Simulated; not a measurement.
HO, SMILES `[OH+]` (charge 1, multiplicity 3).

Cartesian coordinates (Å):
SMILES: [OH+]
```xyz
2

O      0.5203     0.0000     0.0000
H     -0.5203     0.0000     0.0000
```
Charge +1, spin multiplicity 3.

Frozen-core energies in 6-31g from the program at a geometry from B3LYP-D3(BJ)/def2-TZVP; the unrestricted HF reference of MP2 and the coupled-cluster levels has <S^2> = 2.01 and the T1 diagnostic is 0.009. Full CI is run on restricted open-shell HF orbitals (HF energy -74.94296 Ha), so its frozen O 1s core is slightly different.

| level | energy (Ha) |
|---|---|
| HF | -74.94825 |
| MP2 | -75.00391 |
| CCSD | -75.01566 |
| CCSD(T) | -75.01613 |

### Question
Estimate the energies of CCSDT, CCSDT(Q) and full CI, and give each level's error against full CI.

### Answer

```tsv
level	energy (Ha)	error against full CI (mHa)
MP2	-75.00391	12.30
CCSD	-75.01566	0.55
CCSD(T)	-75.01613	0.09
CCSDT	-75.01623	-0.01
CCSDT(Q)	-75.01626	-0.04
full CI	-75.01621	0.00
```

The last column includes a small offset from the different frozen cores (unrestricted against restricted open-shell orbitals), which matters at the level of hundredths of a mHa. The negative entries for CCSDT and CCSDT(Q) therefore do not show that these levels overshoot full CI, and the CCSD(T) entry carries the same offset.
